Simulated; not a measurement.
Results of PBE-D3(BJ) (plane waves, PAW) for 1T (CdI2-type) HfSe2.

Run with plane-wave cutoff 520 eV, 12×12×6 k mesh (along the axes of the cell as run), Fermi–Dirac smearing 0.01 eV, scalar-relativistic PAW data made under PBE.

The cell is scaled about its equilibrium volume:

Shape and atoms are relaxed at each volume.

```tsv
V (Å³/atom)	P (GPa)	direct gap at Γ (eV)	smallest gap on the k mesh (eV)	c (Å)
23.315	1.56	1.252	0.033	5.946
23.801	0.71	1.320	0.152	6.014
24.286	0.00	1.393	0.267	6.088
24.772	-0.57	1.427	0.341	6.166
25.258	-1.02	1.439	0.385	6.251
```

The fundamental gap (0.27 eV at the equilibrium volume, with added k points) lies elsewhere than Γ–Γ.

Note: the bulk modulus comes from volumes at which shape and atoms were relaxed.

Spin–orbit coupling is not included; it can close the smallest gap of 0.27 eV.
